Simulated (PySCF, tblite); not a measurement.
# CH₅N: bond homolysis

What do calculations give for the bond homolysis of CH₅N (`CN`)?

Programs: tblite 0.8.0 and PySCF 2.14.0, with routines of our own; each step states its level. All values are computed. Atoms count from 0.

## Step 1: The system as given

7 atoms, charge 0, multiplicity 1; geometry from: start built from the parent or by distance geometry.

## Step 2: Optimising the geometry with GFN2-xTB

The job: settings as JSON, then the geometry in Å.

```
{"job": {"kind": "relax", "xc": "GFN2-xTB", "basis": "xTB"}, "charge": 0, "multiplicity": 1}
C     -0.561300     0.113900    -0.012500
N      0.818500    -0.122800    -0.203200
H     -1.073100    -0.539500    -0.755800
H     -0.825100     1.194000    -0.222200
H     -0.930600    -0.240000     0.992100
H      1.139000    -1.063300     0.100100
H      1.439400     0.667500     0.047300
```

The run is started by

```sh
OMP_NUM_THREADS=1 python redox_run.py task.json out
```

This one command runs all jobs of the session in turn.

Log:

```text
step      E/eV     max force
  0    -206.21368    2.000
  1    -206.31394    0.865
  2    -206.35720    0.872
  3    -206.40562    0.424
  4    -206.41507    0.309
  5    -206.42377    0.250
  6    -206.42701    0.251
  7    -206.43137    0.220
  8    -206.43426    0.163
  9    -206.43649    0.141
 10    -206.43771    0.123
 11    -206.43890    0.129
 12    -206.44028    0.130
 13    -206.44169    0.142
 14    -206.44295    0.114
 15    -206.44447    0.132
 16    -206.44682    0.214
 17    -206.45005    0.235
 18    -206.45345    0.205
 19    -206.45575    0.117
 20    -206.45666    0.097
 21    -206.45714    0.081
 22    -206.45749    0.048
 23    -206.45764    0.047
 24    -206.45770    0.026
 25    -206.45773    0.019
 26    -206.45775    0.012
 27    -206.45776    0.010
```

The steps of the relaxation:

| step | energy from step 0 (eV) | largest force (eV/Å) |
| --- | --- | --- |
| 0 | 0.0000 | 2.0003 |
| 1 | -0.1003 | 0.8655 |
| 2 | -0.1435 | 0.8716 |
| 3 | -0.1919 | 0.4242 |
| 4 | -0.2014 | 0.3090 |
| 5 | -0.2101 | 0.2499 |
| 6 | -0.2133 | 0.2514 |
| 7 | -0.2177 | 0.2200 |
| 8 | -0.2206 | 0.1628 |
| 9 | -0.2228 | 0.1415 |
| 10 | -0.2240 | 0.1229 |
| 11 | -0.2252 | 0.1290 |
| 12 | -0.2266 | 0.1301 |
| 13 | -0.2280 | 0.1415 |
| 14 | -0.2293 | 0.1143 |
| 15 | -0.2308 | 0.1317 |
| 16 | -0.2331 | 0.2136 |
| 17 | -0.2364 | 0.2351 |
| 18 | -0.2398 | 0.2053 |
| 19 | -0.2421 | 0.1174 |
| 20 | -0.2430 | 0.0975 |
| 21 | -0.2435 | 0.0807 |
| 22 | -0.2438 | 0.0481 |
| 23 | -0.2440 | 0.0466 |
| 24 | -0.2440 | 0.0261 |
| 25 | -0.2440 | 0.0188 |
| 26 | -0.2441 | 0.0121 |
| 27 | -0.2441 | 0.0100 |

Distances of close pairs at the start and the end, largest changes first:

| bond | before (Å) | after (Å) | change (Å) |
| --- | --- | --- | --- |
| C0–H3 | 1.131 | 1.090 | -0.042 |
| C0–N1 | 1.413 | 1.452 | +0.040 |
| C0–H4 | 1.127 | 1.100 | -0.028 |
| C0–H2 | 1.114 | 1.089 | -0.025 |
| N1–H5 | 1.039 | 1.015 | -0.024 |
| N1–H6 | 1.036 | 1.015 | -0.021 |

The final coordinates are the input of the step that follows.

## Step 3: Infrared spectrum with GFN2-xTB

The job: settings as JSON, then the geometry in Å.

```
{"job": {"kind": "ir", "xc": "GFN2-xTB", "basis": "xTB"}, "charge": 0, "multiplicity": 1}
C     -0.563901     0.096039    -0.035925
N      0.857006    -0.072462    -0.285417
H     -1.113385    -0.590304    -0.679332
H     -0.843706     1.114906    -0.301729
H     -0.868422    -0.086250     1.005005
H      1.146197    -1.016771    -0.051631
H      1.392880     0.564651     0.294874
```

Log:

```text
mode    cm-1     km/mol
  1     348.8     40.80
  2     915.9    148.97
  3     950.2      4.05
  4    1104.7     13.65
  5    1161.6     38.10
  6    1294.2      0.91
  7    1418.7      2.67
  8    1496.6      6.85
  9    1499.9      0.56
 10    1573.5     26.33
 11    2867.0    107.35
 12    3012.9     37.51
 13    3015.0     32.36
 14    3383.1     10.92
 15    3413.6     12.49
ZPE 164.221  H(298)-E 175.539  G(298)-E 104.173 kJ/mol  S 239.36 J/(mol K)
```

The strongest bands and the atoms that carry them (share of the mass-weighted mode):

| cm⁻¹ | km/mol | atoms |
| --- | --- | --- |
| 349 | 40.8 | H6 31 %, H5 31 %, H2 12 %, H3 12 % |
| 916 | 149.0 | H6 30 %, H5 30 %, N1 14 %, H4 12 % |
| 1105 | 13.7 | C0 45 %, N1 38 % |
| 1162 | 38.1 | H4 26 %, C0 17 %, N1 13 %, H2 13 % |
| 1574 | 26.3 | H6 45 %, H5 45 % |
| 2867 | 107.3 | H4 93 % |
| 3013 | 37.5 | H3 47 %, H2 44 % |
| 3015 | 32.4 | H2 49 %, H3 46 % |

## Step 4: Geometry optimisation at PBE0-D3(BJ)/def2-SVP

The job, as its differences from that of step 3:

```diff
@@ -1,2 +1,2 @@
-{"job": {"kind": "ir", "xc": "GFN2-xTB", "basis": "xTB"}, "charge": 0, "multiplicity": 1}
+{"job": {"xc": "PBE0", "basis": "def2-SVP", "d3": "d3bj", "grid": 1, "kind": "geom"}, "charge": 0, "multiplicity": 1}
 C     -0.563901     0.096039    -0.035925
```

Log:

```text
step   0  E = -95.66826231  max force = 0.016325
step   1  E = -95.66883564  max force = 0.002293
step   2  E = -95.66884435  max force = 0.000113
optimisation converged
```

It took 1.5 s on 1 thread of Arm Neoverse V2, shared host.

The steps of the relaxation:

| step | energy from step 0 (eV) | largest force component (eV/Å) |
| --- | --- | --- |
| 0 | 0.0000 | 0.8395 |
| 1 | -0.0156 | 0.1179 |
| 2 | -0.0158 | 0.0058 |

Distances of close pairs at the start and the end, largest changes first:

| bond | before (Å) | after (Å) | change (Å) |
| --- | --- | --- | --- |
| C0–H2 | 1.089 | 1.102 | +0.012 |
| C0–H3 | 1.090 | 1.102 | +0.012 |
| C0–H4 | 1.100 | 1.111 | +0.011 |
| C0–N1 | 1.452 | 1.447 | -0.006 |
| N1–H6 | 1.015 | 1.018 | +0.003 |
| N1–H5 | 1.015 | 1.018 | +0.003 |

The final coordinates are the input of the step that follows.

| at the end point | value |
| --- | --- |
| point group (found at 0.08 Å tolerance) | Cs |
| rotational constants (GHz, main isotopes) | 103.0, 23.035, 22.135 |
| dipole moment (D) | 1.35 |

## Step 5: Harmonic vibrations (CH₅N): PBE0-D3(BJ)/def2-SVP

The job: settings as JSON, then the geometry in Å.

```
{"job": {"xc": "PBE0", "basis": "def2-SVP", "d3": "d3bj", "grid": 2, "kind": "hessian"}, "charge": 0, "multiplicity": 1}
C     -0.551264     0.092027    -0.038787
N      0.865088    -0.068764    -0.286190
H     -1.123929    -0.589768    -0.687920
H     -0.863863     1.113536    -0.308995
H     -0.891357    -0.087770     1.003381
H      1.164729    -1.010593    -0.043493
H      1.403996     0.558845     0.306577
```

Log:

```text
coarse grid: 5248 points
cycle   1  E = -95.6357634319  dE = -2.551e-02  |g| = 3.190e-01  |ddm| = 2.309e+00
cycle   2  E = -95.6287199102  dE =  7.044e-03  |g| = 3.736e-01  |ddm| = 6.102e-01
cycle   3  E = -95.6601884031  dE = -3.147e-02  |g| = 2.748e-02  |ddm| = 3.310e-01
cycle   4  E = -95.6603311054  dE = -1.427e-04  |g| = 8.668e-03  |ddm| = 2.657e-02
cycle   5  E = -95.6603466358  dE = -1.553e-05  |g| = 2.998e-03  |ddm| = 8.822e-03
cycle   6  E = -95.6603487721  dE = -2.136e-06  |g| = 1.754e-04  |ddm| = 2.397e-03
final grid: 49064 points
cycle   7  E = -95.6688555264  dE = -9.563e-06  |g| = 5.816e-03  |ddm| = 1.272e-02
cycle   8  E = -95.6688525173  dE =  3.009e-06  |g| = 6.899e-03  |ddm| = 1.079e-02
cycle   9  E = -95.6688637677  dE = -1.125e-05  |g| = 3.362e-04  |ddm| = 5.883e-03
cycle  10  E = -95.6688637908  dE = -2.314e-08  |g| = 1.052e-04  |ddm| = 3.060e-04
cycle  11  E = -95.6688637932  dE = -2.393e-09  |g| = 1.199e-05  |ddm| = 8.296e-05
cycle  12  E = -95.6688637932  dE = -3.453e-11  |g| = 7.826e-07  |ddm| = 1.479e-05
converged SCF energy = -95.6688637932

mode    cm-1
  1     330.2
  2     828.0
  3     978.0
  4    1117.4
  5    1171.2
  6    1338.1
  7    1442.8
  8    1477.3
  9    1494.7
 10    1645.2
 11    2973.5
 12    3087.5
 13    3136.1
 14    3544.7
 15    3626.5
ZPE 168.621  H(298)-E 180.021  G(298)-E 108.496 kJ/mol  S 239.90 J/(mol K)
```

Run time: 11 s. Hardware: 1 thread of Arm Neoverse V2, shared host; peak memory 0.7 GiB.

Zero-point energy 168.62 kJ/mol (xTB gave 164.22).

## Step 6: Single point (CH₅N): wB97X-D3(BJ)/def2-TZVP

Geometry: PBE0-D3(BJ)/def2-SVP.

The job, as its differences from that of step 5:

```diff
@@ -1,2 +1,2 @@
-{"job": {"xc": "PBE0", "basis": "def2-SVP", "d3": "d3bj", "grid": 2, "kind": "hessian"}, "charge": 0, "multiplicity": 1}
+{"job": {"kind": "sp", "xc": "wB97X", "basis": "def2-TZVP", "d3": "d3bj", "grid": 2}, "charge": 0, "multiplicity": 1}
 C     -0.551264     0.092027    -0.038787
```

Log:

```text
coarse grid: 5248 points
cycle   1  E = -95.9303006462  dE = -2.571e-03  |g| = 2.683e-01  |ddm| = 1.595e+00
cycle   2  E = -95.9396492771  dE = -9.349e-03  |g| = 2.066e-01  |ddm| = 2.850e-01
cycle   3  E = -95.9474967323  dE = -7.847e-03  |g| = 2.866e-02  |ddm| = 1.057e-01
cycle   4  E = -95.9476783007  dE = -1.816e-04  |g| = 5.469e-03  |ddm| = 2.269e-02
cycle   5  E = -95.9476891863  dE = -1.089e-05  |g| = 1.029e-03  |ddm| = 9.342e-03
cycle   6  E = -95.9476897265  dE = -5.402e-07  |g| = 4.015e-04  |ddm| = 2.525e-03
final grid: 49064 points
cycle   7  E = -95.9392428734  dE = -2.139e-05  |g| = 2.305e-03  |ddm| = 1.369e-02
cycle   8  E = -95.9392436139  dE = -7.405e-07  |g| = 1.627e-03  |ddm| = 2.417e-03
cycle   9  E = -95.9392441717  dE = -5.578e-07  |g| = 1.935e-04  |ddm| = 8.985e-04
cycle  10  E = -95.9392441858  dE = -1.412e-08  |g| = 1.056e-04  |ddm| = 2.810e-04
cycle  11  E = -95.9392441888  dE = -2.951e-09  |g| = 2.350e-05  |ddm| = 9.354e-05
converged SCF energy = -95.9392441888
```

Wall time 0.94 s (1 thread of Arm Neoverse V2, shared host).

## Step 7: Geometry optimisation with GFN2-xTB

This step treats CH₄N radical, labelled `[CH2]N` (the label fixes atoms and charge, not where charge and spin sit).

The job: settings as JSON, then the geometry in Å.

```
{"job": {"kind": "relax", "xc": "GFN2-xTB", "basis": "xTB"}, "charge": 0, "multiplicity": 2}
C     -0.535000     0.085900    -0.044100
N      0.854400    -0.060100    -0.309200
H     -0.846400     1.105900    -0.305800
H     -0.893900    -0.073100     0.982800
H      1.161500    -1.014400    -0.032200
H      1.393000     0.557100     0.297800
```

Log:

```text
step      E/eV     max force
  0    -189.98059    2.029
  1    -190.07638    1.241
  2    -190.17399    0.763
  3    -190.24079    0.760
  4    -190.30385    0.709
  5    -190.33569    0.594
  6    -190.37000    0.741
  7    -190.41392    0.696
  8    -190.44687    0.543
  9    -190.46359    0.485
 10    -190.47680    0.577
 11    -190.49969    0.700
 12    -190.52841    1.378
 13    -190.54774    0.437
 14    -190.55762    0.415
 15    -190.56972    0.398
 16    -190.57925    0.403
 17    -190.59652    0.440
 18    -190.60313    0.225
 19    -190.60638    0.170
 20    -190.60893    0.198
 21    -190.61198    0.198
 22    -190.61404    0.142
 23    -190.61492    0.087
 24    -190.61544    0.066
 25    -190.61562    0.044
 26    -190.61571    0.028
 27    -190.61578    0.034
 28    -190.61584    0.036
 29    -190.61588    0.022
 30    -190.61589    0.013
 31    -190.61590    0.009
```

The steps of the relaxation:

| step | energy from step 0 (eV) | largest force (eV/Å) |
| --- | --- | --- |
| 0 | 0.0000 | 2.0293 |
| 1 | -0.0958 | 1.2407 |
| 2 | -0.1934 | 0.7626 |
| 3 | -0.2602 | 0.7603 |
| 4 | -0.3233 | 0.7091 |
| 5 | -0.3551 | 0.5939 |
| 6 | -0.3894 | 0.7411 |
| 7 | -0.4333 | 0.6959 |
| 8 | -0.4663 | 0.5432 |
| 9 | -0.4830 | 0.4851 |
| 10 | -0.4962 | 0.5770 |
| 11 | -0.5191 | 0.7003 |
| 12 | -0.5478 | 1.3784 |
| 13 | -0.5671 | 0.4367 |
| 14 | -0.5770 | 0.4150 |
| 15 | -0.5891 | 0.3976 |
| 16 | -0.5987 | 0.4033 |
| 17 | -0.6159 | 0.4397 |
| 18 | -0.6225 | 0.2247 |
| 19 | -0.6258 | 0.1699 |
| 20 | -0.6283 | 0.1982 |
| 21 | -0.6314 | 0.1981 |
| 22 | -0.6334 | 0.1424 |
| 23 | -0.6343 | 0.0866 |
| 24 | -0.6349 | 0.0656 |
| 25 | -0.6350 | 0.0436 |
| 26 | -0.6351 | 0.0284 |
| 27 | -0.6352 | 0.0340 |
| 28 | -0.6352 | 0.0359 |
| 29 | -0.6353 | 0.0216 |
| 30 | -0.6353 | 0.0125 |
| 31 | -0.6353 | 0.0094 |

Close pairs (by a distance rule), those that changed most:

| bond | before (Å) | after (Å) | change (Å) |
| --- | --- | --- | --- |
| N1–H4 | 1.040 | 1.011 | -0.029 |
| C0–N1 | 1.422 | 1.394 | -0.028 |
| C0–H3 | 1.099 | 1.073 | -0.026 |
| C0–H2 | 1.098 | 1.073 | -0.025 |
| N1–H5 | 1.020 | 1.011 | -0.009 |

The final coordinates are the input of the step that follows.

## Step 8: Harmonic vibrations with GFN2-xTB

The job: settings as JSON, then the geometry in Å.

```
{"job": {"kind": "ir", "xc": "GFN2-xTB", "basis": "xTB"}, "charge": 0, "multiplicity": 2}
C     -0.430175     0.305672     0.279942
N      0.815425    -0.137833    -0.160684
H     -0.784322     1.225543    -0.145234
H     -1.145060    -0.456668     0.524730
H      1.174472    -0.931401     0.352023
H      1.503233     0.595948    -0.261434
```

Log:

```text
mode    cm-1     km/mol
  1     445.7     30.02
  2     579.2    104.23
  3     785.8    175.00
  4     901.9      2.76
  5    1233.2     10.35
  6    1272.5     12.84
  7    1403.0      7.94
  8    1515.9     37.08
  9    3113.5     32.92
 10    3159.4     57.16
 11    3396.5      4.14
 12    3452.8      1.49
ZPE 127.159  H(298)-E 138.688  G(298)-E 66.296 kJ/mol  S 242.81 J/(mol K)
```

The strongest bands and the atoms that carry them (share of the mass-weighted mode):

| cm⁻¹ | km/mol | atoms |
| --- | --- | --- |
| 446 | 30.0 | H4 26 %, H5 26 %, H2 24 %, H3 23 % |
| 579 | 104.2 | H3 38 %, H2 37 %, C0 20 % |
| 786 | 175.0 | H5 37 %, H4 37 %, N1 20 % |
| 1233 | 10.3 | H5 21 %, H4 20 %, H3 15 %, C0 15 % |
| 1272 | 12.8 | N1 35 %, C0 32 %, H2 12 %, H3 12 % |
| 1516 | 37.1 | H4 36 %, H5 36 %, N1 14 % |
| 3114 | 32.9 | H2 49 %, H3 47 % |
| 3159 | 57.2 | H3 46 %, H2 44 %, C0 10 % |

## Step 9: Relaxing the molecule at PBE0-D3(BJ)/def2-SVP

This step treats CH₄N radical, labelled `[CH2]N` (the label fixes atoms and charge, not where charge and spin sit).

The job, as its differences from that of step 8:

```diff
@@ -1,2 +1,2 @@
-{"job": {"kind": "ir", "xc": "GFN2-xTB", "basis": "xTB"}, "charge": 0, "multiplicity": 2}
+{"job": {"xc": "PBE0", "basis": "def2-SVP", "d3": "d3bj", "grid": 1, "kind": "geom"}, "charge": 0, "multiplicity": 2}
 C     -0.430175     0.305672     0.279942
```

Log:

```text
step   0  E = -95.01626190  max force = 0.017211
step   1  E = -95.01690842  max force = 0.002627
step   2  E = -95.01692182  max force = 0.000240
optimisation converged
```

Wall time 1.7 s (1 thread of Arm Neoverse V2, shared host).

The steps of the relaxation:

| step | energy from step 0 (eV) | largest force component (eV/Å) |
| --- | --- | --- |
| 0 | 0.0000 | 0.8850 |
| 1 | -0.0176 | 0.1351 |
| 2 | -0.0180 | 0.0123 |

Distances of close pairs at the start and the end, largest changes first:

| bond | before (Å) | after (Å) | change (Å) |
| --- | --- | --- | --- |
| C0–H3 | 1.073 | 1.093 | +0.019 |
| C0–H2 | 1.073 | 1.093 | +0.019 |
| C0–N1 | 1.394 | 1.387 | -0.006 |
| N1–H4 | 1.011 | 1.014 | +0.004 |
| N1–H5 | 1.011 | 1.014 | +0.004 |

The end geometry stands in the next job.

| at the end point | value |
| --- | --- |
| point group (found at 0.08 Å tolerance) | Cs |
| rotational constants (GHz, main isotopes) | 145.1, 27.627, 23.893 |
| dipole moment (D) | 1.26 |
| ⟨S²⟩ | 0.753 |

## Step 10: Harmonic vibrations (CH4N radical, [CH2]N): PBE0-D3(BJ)/def2-SVP

The job: settings as JSON, then the geometry in Å.

```
{"job": {"xc": "PBE0", "basis": "def2-SVP", "d3": "d3bj", "grid": 2, "kind": "hessian"}, "charge": 0, "multiplicity": 2}
C     -0.436101     0.297888     0.262183
N      0.823485    -0.127277    -0.134637
H     -0.802952     1.226318    -0.182562
H     -1.166656    -0.481325     0.493385
H      1.196299    -0.918955     0.378317
H      1.520539     0.604111    -0.224420
```

Log:

```text
coarse grid: 4632 points
cycle   1  E = -94.9902302501  dE =  3.094e-02  |g| = 1.744e-01  |ddm| = 1.630e+00
cycle   2  E = -94.9946454188  dE = -4.415e-03  |g| = 1.657e-01  |ddm| = 3.202e-01
cycle   3  E = -95.0079140676  dE = -1.327e-02  |g| = 2.185e-02  |ddm| = 1.602e-01
cycle   4  E = -95.0081078750  dE = -1.938e-04  |g| = 1.234e-02  |ddm| = 2.758e-02
cycle   5  E = -95.0081918534  dE = -8.398e-05  |g| = 4.874e-03  |ddm| = 1.322e-02
cycle   6  E = -95.0082061066  dE = -1.425e-05  |g| = 8.430e-04  |ddm| = 5.744e-03
cycle   7  E = -95.0082072018  dE = -1.095e-06  |g| = 2.259e-04  |ddm| = 2.041e-03
final grid: 43688 points
cycle   8  E = -95.0169211749  dE = -8.622e-06  |g| = 3.790e-03  |ddm| = 7.428e-03
cycle   9  E = -95.0169182969  dE =  2.878e-06  |g| = 4.673e-03  |ddm| = 6.906e-03
cycle  10  E = -95.0169278154  dE = -9.518e-06  |g| = 3.952e-04  |ddm| = 3.583e-03
cycle  11  E = -95.0169278935  dE = -7.819e-08  |g| = 6.560e-05  |ddm| = 3.584e-04
cycle  12  E = -95.0169278962  dE = -2.652e-09  |g| = 1.407e-05  |ddm| = 8.534e-05
cycle  13  E = -95.0169278965  dE = -2.649e-10  |g| = 3.976e-06  |ddm| = 3.698e-05
cycle  14  E = -95.0169278965  dE = -2.780e-11  |g| = 4.601e-07  |ddm| = 1.500e-05
converged SCF energy = -95.0169278965

mode    cm-1
  1     450.4
  2     622.5
  3     695.7
  4     935.6
  5    1268.6
  6    1310.4
  7    1465.0
  8    1626.9
  9    3158.9
 10    3281.1
 11    3578.8
 12    3686.5
ZPE 132.070  H(298)-E 143.575  G(298)-E 71.206 kJ/mol  S 242.73 J/(mol K)
```

Run time: 14 s. Hardware: 1 thread of Arm Neoverse V2, shared host; peak memory 0.73 GiB.

Zero-point energy 132.07 kJ/mol (xTB gave 127.16).

## Step 11: Single point (CH₄N radical, [CH2]N): wB97X-D3(BJ)/def2-TZVP

Geometry: PBE0-D3(BJ)/def2-SVP.

The job: settings as JSON, then the geometry in Å.

```
{"job": {"kind": "sp", "xc": "wB97X", "basis": "def2-TZVP", "d3": "d3bj", "grid": 2}, "charge": 0, "multiplicity": 2}
C     -0.436101     0.297888     0.262183
N      0.823485    -0.127277    -0.134637
H     -0.802952     1.226318    -0.182562
H     -1.166656    -0.481325     0.493385
H      1.196299    -0.918955     0.378317
H      1.520539     0.604111    -0.224420
```

Log:

```text
coarse grid: 4632 points
cycle   1  E = -95.2728899588  dE =  3.663e-02  |g| = 1.413e-01  |ddm| = 1.162e+00
cycle   2  E = -95.2836992368  dE = -1.081e-02  |g| = 6.601e-02  |ddm| = 1.580e-01
cycle   3  E = -95.2854731333  dE = -1.774e-03  |g| = 2.624e-02  |ddm| = 5.121e-02
cycle   4  E = -95.2858396792  dE = -3.665e-04  |g| = 7.281e-03  |ddm| = 2.474e-02
cycle   5  E = -95.2858979658  dE = -5.829e-05  |g| = 3.855e-03  |ddm| = 1.208e-02
cycle   6  E = -95.2859149306  dE = -1.696e-05  |g| = 1.365e-03  |ddm| = 7.144e-03
cycle   7  E = -95.2859200954  dE = -5.165e-06  |g| = 4.784e-04  |ddm| = 5.306e-03
final grid: 43688 points
cycle   8  E = -95.2780177182  dE = -2.009e-05  |g| = 1.478e-03  |ddm| = 1.034e-02
cycle   9  E = -95.2780186911  dE = -9.730e-07  |g| = 1.164e-03  |ddm| = 2.148e-03
cycle  10  E = -95.2780192440  dE = -5.529e-07  |g| = 2.372e-04  |ddm| = 6.244e-04
cycle  11  E = -95.2780193501  dE = -1.061e-07  |g| = 1.434e-04  |ddm| = 5.697e-04
cycle  12  E = -95.2780193749  dE = -2.488e-08  |g| = 5.298e-05  |ddm| = 2.660e-04
cycle  13  E = -95.2780193830  dE = -8.078e-09  |g| = 1.275e-05  |ddm| = 2.192e-04
converged SCF energy = -95.2780193830
```

Run time: 1.5 s. Hardware: 1 thread of Arm Neoverse V2, shared host.

## Step 12: Relaxing the molecule with GFN2-xTB

This step treats CH₄N radical, labelled `C[NH]` (the label fixes atoms and charge, not where charge and spin sit).

The job: settings as JSON, then the geometry in Å.

```
{"job": {"kind": "relax", "xc": "GFN2-xTB", "basis": "xTB"}, "charge": 0, "multiplicity": 2}
C     -0.535000     0.085900    -0.044100
N      0.854400    -0.060100    -0.309200
H     -1.106500    -0.597400    -0.684700
H     -0.866400     1.128200    -0.329600
H     -0.894600    -0.091600     1.014700
H      1.393000     0.557100     0.297800
```

Log:

```text
step      E/eV     max force
  0    -190.26284    1.279
  1    -190.30016    0.728
  2    -190.32230    0.269
  3    -190.32608    0.232
  4    -190.33510    0.203
  5    -190.33604    0.121
  6    -190.33680    0.084
  7    -190.33713    0.055
  8    -190.33732    0.035
  9    -190.33738    0.025
 10    -190.33743    0.027
 11    -190.33747    0.021
 12    -190.33749    0.012
 13    -190.33749    0.004
```

The steps of the relaxation:

| step | energy from step 0 (eV) | largest force (eV/Å) |
| --- | --- | --- |
| 0 | 0.0000 | 1.2792 |
| 1 | -0.0373 | 0.7283 |
| 2 | -0.0595 | 0.2687 |
| 3 | -0.0632 | 0.2325 |
| 4 | -0.0723 | 0.2035 |
| 5 | -0.0732 | 0.1206 |
| 6 | -0.0740 | 0.0839 |
| 7 | -0.0743 | 0.0551 |
| 8 | -0.0745 | 0.0349 |
| 9 | -0.0745 | 0.0250 |
| 10 | -0.0746 | 0.0266 |
| 11 | -0.0746 | 0.0208 |
| 12 | -0.0746 | 0.0117 |
| 13 | -0.0746 | 0.0045 |

Distances of close pairs at the start and the end, largest changes first:

| bond | before (Å) | after (Å) | change (Å) |
| --- | --- | --- | --- |
| C0–H4 | 1.132 | 1.104 | -0.028 |
| C0–N1 | 1.422 | 1.394 | -0.028 |
| C0–H3 | 1.130 | 1.104 | -0.026 |
| C0–H2 | 1.097 | 1.091 | -0.006 |
| N1–H5 | 1.020 | 1.020 | +0.000 |

The end geometry stands in the next job.

## Step 13: Harmonic vibrations with GFN2-xTB

The job: settings as JSON, then the geometry in Å.

```
{"job": {"kind": "ir", "xc": "GFN2-xTB", "basis": "xTB"}, "charge": 0, "multiplicity": 2}
C     -0.544787     0.091327    -0.070717
N      0.822758    -0.075862    -0.283112
H     -1.096868    -0.609533    -0.698773
H     -0.874811     1.120410    -0.297473
H     -0.827361    -0.056087     0.986069
H      1.365984     0.551832     0.308923
```

Log:

```text
mode    cm-1     km/mol
  1     120.6     20.29
  2     920.5     10.23
  3     990.4     25.78
  4    1171.1      0.34
  5    1295.7     20.03
  6    1337.5     21.17
  7    1418.9     10.33
  8    1450.3     14.33
  9    2778.5     11.66
 10    2827.6     19.78
 11    2993.8     29.05
 12    3312.5     31.74
ZPE 123.320  H(298)-E 135.433  G(298)-E 60.941 kJ/mol  S 249.85 J/(mol K)
```

Which atoms move in the most intense modes:

| cm⁻¹ | km/mol | atoms |
| --- | --- | --- |
| 121 | 20.3 | H5 64 %, H3 11 %, N1 11 % |
| 990 | 25.8 | H5 38 %, H2 29 %, H4 14 %, H3 12 % |
| 1296 | 20.0 | H5 51 %, C0 16 %, H2 11 %, N1 11 % |
| 1338 | 21.2 | H4 40 %, H3 39 %, H2 13 % |
| 1450 | 14.3 | H2 35 %, H4 29 %, H3 25 % |
| 2828 | 19.8 | H4 53 %, H3 43 % |
| 2994 | 29.1 | H2 93 % |
| 3312 | 31.7 | H5 93 % |

(Part 1 of 3 ends here.)
